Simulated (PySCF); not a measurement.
PySCF input (BP86/def2-SVP):

```python
from pyscf import gto, dft

mol = gto.M(
    atom='''
    F    -0.02225252    1.11779558   -0.29098290
    O     0.18529947   -0.00260891    0.50398691
    F    -0.07464433   -1.11750055   -0.28329124
    H    -0.61032413    0.01821598    1.13657204
    ''',
    basis='def2-svp',
    charge=1,
    spin=0,
    verbose=4,
)

mf = dft.RKS(mol, xc='bp86')
mf.grids.level = 3
mf.conv_tol = 1e-9
mf.max_cycle = 100
mf.max_memory = 1500
mf.kernel()
if not mf.converged:
    mf = mf.newton()
    mf.kernel(mf.make_rdm1())
mf.dip_moment()
```

Question: Predict the final energy.

Answer: -274.63978 Eh.
